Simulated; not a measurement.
**CO₂ ··· Cl₂**

The pair of CO₂ (SMILES O=C=O, atoms 1–3) and Cl₂ (SMILES ClCl, atoms 4–5), both closed shells, in one local arrangement (a lower one may exist), relaxed at PBE0-D4/def2-TZVP:

```
5
angstrom
O -0.9141 -0.0444 -1.1492
C 0.0002 0.0496 -1.8536
O 0.9114 0.1434 -2.5580
Cl -0.3429 -0.0777 1.8501
Cl 0.3454 -0.0709 3.7109
```

Computed with an electronic-structure code (basis: def2-TZVPPD, with def2-QZVPPD for the basis limit); correlated methods freeze the cores. B3LYP uses VWN-RPA correlation. Extrapolation: Hartree–Fock as exp(−7.88 √X), correlation as X^−2.97. Interaction energies count from these two fragments, frozen as in the pair, with the counterpoise correction; negative means bound.

(1) What is the interaction energy by CCSD(T) at an estimated basis limit (MP2 extrapolated from triple and quadruple zeta, plus CCSD(T) − MP2 in triple zeta)? (An estimate is asked for; the value comes from the calculation.)

(2) Which atoms make the shortest contact between the fragments?

No T1 diagnostic of these runs exceeds 0.019.

Results:

(1) Computed: -5.0 kJ/mol. Hartree–Fock alone gives 0.5 kJ/mol at the basis limit, so without correlation the pair would not bind at this distance. It counts from the two fragments frozen as in the pair.

The same quantity by other methods in triple zeta, and each one's difference from that estimate:
| method | E_int (kJ/mol) | difference |
| --- | --- | --- |
| PBE-D4 | -5.7 | -0.7 |
| revPBE-D4 | -5.2 | -0.2 |
| BLYP-D4 | -5.3 | -0.3 |
| r2SCAN-D4 | -5.3 | -0.3 |
| B97M-V | -5.1 | -0.2 |
| PBE0-D4 | -5.0 | 0.0 |
| B3LYP-D4 | -5.3 | -0.3 |
| HSE06-D4 | -5.0 | 0.0 |
| wB97X-V | -4.6 | 0.4 |
| wB97M-V | -4.5 | 0.5 |
| B2PLYP | -2.9 | 2.0 |
| HF | 0.4 | 5.4 |
| MP2 | -5.0 | 0.0 |
| CCSD | -3.3 | 1.7 |
| CCSD(T) | -4.1 | 0.9 |
Differences are method less estimate.

(2) O1 and Cl4, 3.05 Å apart.

Basis-set superposition shift (counterpoise-corrected less uncorrected): CCSD(T) 2.5; MP2 2.4; HF 0.6; PBE0-D4 0.6; wB97M-V 0.4 kJ/mol.

For scale, one of the runs: CCSD(T)/def2-TZVPPD, 219 basis functions, launched by `dft run in.yaml --threads 4 --pin off --events-out ev --progress --plain --max-ram 9574MiB`. Time: 66 s of wall clock on 4 CPU threads of an Intel Xeon Platinum 8259CL; the host was shared. Peak host memory: 3.3 GiB.
